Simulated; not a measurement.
Compare A (`C=C(C=O)CC`) with its isomer B (`C=CC1(C)CO1`).

Calculated with an electronic-structure code (gas phase, PBE0-D4/def2-TZVP geometries, no zero-point term in ΔE). CCSD(T)/CBS is the MP2 limit (def2-TZVPP, def2-QZVPP) plus CCSD(T) − MP2 in def2-TZVPP, frozen cores. DFT in def2-TZVPP. B3LYP here is the variant with VWN-RPA as its local correlation; programs differ in this. Each species was taken in one conformer, which may not be the lowest.

Which is lower in electronic energy at CCSD(T)/CBS, and by how much? (Estimate.)

Computed: A, by 24.6 kcal/mol.

Give E(B) − E(A) in kcal/mol with r2SCAN-D4, ωB97M-V, CCSD(T)/def2-TZVPP, B3LYP, PBE0-D4, CCSD/def2-TZVPP, B2PLYP. (An estimate is asked.)

The calculation gave: r2SCAN-D4 24.8, ωB97M-V 24.0, CCSD(T)/def2-TZVPP 25.1, B3LYP 27.3, PBE0-D4 23.4, CCSD/def2-TZVPP 25.0, B2PLYP 26.8. None reverses the order clearly.

Largest T1 diagnostic: 0.013.

From PBE to PBE0 (25 % exact exchange), in def2-TZVPP and without D4, E(B) − E(A) moves by −0.9 kcal/mol. In def2-TZVPP, CCSD(T) changes the Hartree–Fock value by −3.9 kcal/mol (the triples alone add +0.2 kcal/mol) and MP2 changes it by −4.5 kcal/mol.

Wall-clock times of runs on species here (14 atoms): PBE0-D4/def2-TZVPP single point (2 runs), 3 to 3.3 s each; CCSD(T)/def2-TZVPP single point (2 runs), 7.9 to 15 min each. They ran on 4 threads of Arm Neoverse V2 or Intel Xeon Platinum 8375C. The hosts were shared, and the program was a development build.
